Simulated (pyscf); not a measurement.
PySCF, gas phase, ωB97X-D3(BJ)/def2-SVP geometries.

Question: For cyclic H₄O₂Si₂ (SMILES O1[SiH2]O[SiH2]1) + trifluoromethyl (F–C•(F)–F) → cyclic CH₃F₃O₂Si₂ (SMILES FC(F)(F)[SiH]1O[SiH2]O1) + H atom (H•), a substitution at Si (doublet surface; H–Si broken, C–Si formed), PBE/def2-TZVP gives ΔE‡ = 13.4 kcal/mol and ΔE = +9.7 kcal/mol (zero: the separated reactants). In which direction and how far do r²SCAN/def2-TZVP, PBE0-D3(BJ)/def2-TZVP, ωB97M-D3(BJ)/def2-TZVP move these?

Answer: r²SCAN: ΔE‡ = 14.6 kcal/mol, ΔE = +11.8 kcal/mol; PBE0-D3(BJ): ΔE‡ = 16.0 kcal/mol, ΔE = +9.0 kcal/mol; ωB97M-D3(BJ): ΔE‡ = 19.0 kcal/mol, ΔE = +8.0 kcal/mol. PBE's barrier lies under all of them, by 1.1 to 5.6 kcal/mol. Its reaction energy lies among theirs. On the reactant side the descent ends in a loose complex of the two reactants, 2.2 kcal/mol under the separated species and 20.8 kcal/mol under the saddle at ωB97X-D3(BJ)/def2-TZVP. On the product side the descent ends in a loose complex of the two products, 0.2 kcal/mol under the separated species and 10.9 kcal/mol under the saddle at ωB97X-D3(BJ)/def2-TZVP. Both four-membered rings are held together by Si–O bonds, which bring the two Si atoms close to each other across the ring. One saddle was located; it need not be the lowest between these sides. The angle at the attacked Si is 68° (front-side attack).
